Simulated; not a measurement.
# Smallest direct gap on the k points sampled of 1T (CdI2-type) PtSe2 at several levels of theory

No measured value is used here.

Unless a cell is named, each level is at its own relaxed cell (r²SCAN+SOC 23.30, HSE06 25.85, PBE0 26.01 Å³/atom).

Problem. Put these levels in order of the smallest direct gap on the k points sampled that they give for 1T (CdI2-type) PtSe2, smallest first: HSE06, PBE0, r²SCAN+SOC.

Solution. r²SCAN+SOC (0.87 eV), HSE06 (1.81 eV), PBE0 (2.47 eV)

At these levels the smallest gap is indirect and lower: HSE06 1.50, PBE0 2.16, r²SCAN+SOC 0.63 eV. Computed values are for a static lattice. Levels without +SOC have no spin–orbit coupling; where heavier elements are present it shifts gaps, mostly down, and can invert bands.  HSE06, PBE0, r²SCAN+SOC: the cell comes from a level without a dispersion term, which matters for the spacing of layers, chains or molecules. All three relaxed cells lie over 5 % above the published volume, HSE06's and PBE0's furthest, with the layers too far apart (c = 5.85 Å with r²SCAN+SOC, 6.56 Å with HSE06, 6.61 Å with PBE0). This widens the gaps: bulk PtSe2 at its real layer spacing is a semimetal, so these values don't describe the real crystal. Each level is taken at its own relaxed cell. Cutoffs and k meshes differ between the levels. The program's density-functional and Hartree–Fock values are scalar-relativistic unless marked +SOC, with PAW data made under PBE.
